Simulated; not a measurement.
Species: HClF, charge 0, doublet.
wB97X-D3(BJ)/def2-SVP geometry:
```
F
Cl 1 1.7318
H 1 1.6051 2 179.56
```
Charge 0, spin multiplicity 2.

Hartree-Fock and CCSD correlation energies in hartree. Open shells are spin-unrestricted; no spin-orbit coupling. Correlated methods leave the cores frozen. No relativity. The UHF reference of HClF (saddle point or complex, doublet) is spin-contaminated (<S^2> up to 0.17 over the pure value in the sets run).

| basis | X | E(HF) | E(corr, CCSD) |
|---|---|---|---|
| cc-pV(T+d)Z | 3 | -559.37959 | -0.47211 |
| cc-pV(Q+d)Z | 4 | -559.39294 | -0.51285 |
| cc-pV(5+d)Z | 5 | -559.39615 | withheld |

Task: Fit E(corr) = E∞ + A/X³ to X = 3 and 4, predict X = 5, and compare with the run.

Result: A = (-0.47211 - (-0.51285))/(1/27 - 1/64) = 1.9027; E∞ = -0.51285 - A/64 = -0.54258; at X = 5, E∞ + A/125 = -0.52736. The run gave -0.52737, 0.01 mEh below the prediction. The same form on X = 4 and 5 gives E∞ = -0.54260, 0.02 mEh below the first estimate.
